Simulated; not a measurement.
Input:

Input:
```yaml
crystal:
  periodic: [false, false, false]
  atoms:
    - {symbol: N, position_ang: [-0.00000000, -0.00000000, -0.61062679]}
    - {symbol: O, position_ang: [0.00000000, 0.00000000, 0.53429844]}
basis:
  gaussian:
    orbitals: def2-TZVP
hamiltonian:
  xc: b3lyp
  dispersion: d3bj
magnetization: {spin_polarized: true, initial_magnetization: 1}
phonons: {temperatures: {t_min: 298.15, t_max: 298.15, t_step: 100}}
```

Problem. Which total energy does the run end on?

Solution. -129.94781 Eh (B3LYP-D3(BJ)/def2-TZVP). The basis has 62 functions.
